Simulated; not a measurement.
# Reading a saddle point

A first-order saddle point of SiNH8F, singlet, PBE0-D4/def2-TZVP, with one imaginary mode of 763i cm⁻¹:

Si1  (-0.450, 0.038, -1.006)
H2  (0.207, -1.497, -0.164)
H3  (0.438, -0.470, -2.079)
H4  (-0.842, 1.391, -1.566)
H5  (-1.767, -0.584, -0.749)
H6  (0.324, 0.141, 1.316)
N7  (0.373, 0.841, 0.489)
H8  (0.199, -1.465, 0.804)
F9  (0.227, -1.146, 1.956)
H10  (-0.064, 1.732, 0.704)
H11  (1.355, 1.019, 0.295)
(Å)

Computed with an electronic-structure code (basis: def2-TZVPP and def2-QZVPP); correlated methods freeze the cores. Extrapolation: Hartree–Fock as exp(−7.88 √X), correlation as X^−2.97.

Which contacts change along the imaginary mode, and what lies on either side? (A judgement: the text doesn't fix the answer.)

The calculation gives: The step is SiH₄ + NH₃ + HF → SiNH₅ ([NH2][SiH3]) + HF + H₂, with the molecules in contact on both sides. Shortening one way: Si1–N7, H2–H8, H6–F9; lengthening the same way: Si1–H2, H6–N7, H8–F9.
```tsv
pair	one side (Å)	saddle (Å)	other side (Å)
Si1–N7	4.19	1.89	1.76
H2–H8	3.47	0.97	0.75
H6–F9	3.14	1.44	0.96
Si1–H2	1.48	1.87	3.91
H6–N7	1.01	1.08	1.68
H8–F9	0.97	1.20	2.48
```

Which side is lower, and how far does the saddle lie above each? (An estimate is asked for; the value comes from the calculation.)

By the calculation: The side with Si1–N7, H2–H8, H6–F9 short is lower by 0.051 eV; the saddle lies 1.686 eV above it and 1.635 eV above the other (CCSD(T) at an estimated basis limit (MP2 extrapolated from triple and quadruple zeta, plus CCSD(T) − MP2 in triple zeta); electronic energies).

The T1 diagnostic stays at or below 0.012.

Labels in which every atom is bracketed show which atoms are joined, not bond orders.

For scale, one of the runs: CCSD(T)/def2-TZVPP, 216 basis functions, launched by `dft run in.yaml --threads 4 --pin off --events-out ev --progress --plain --max-ram 9574MiB`. The run took 40 s on 4 CPU threads of an Arm Neoverse V2 (shared host), with 3.2 GiB of host memory at its peak.
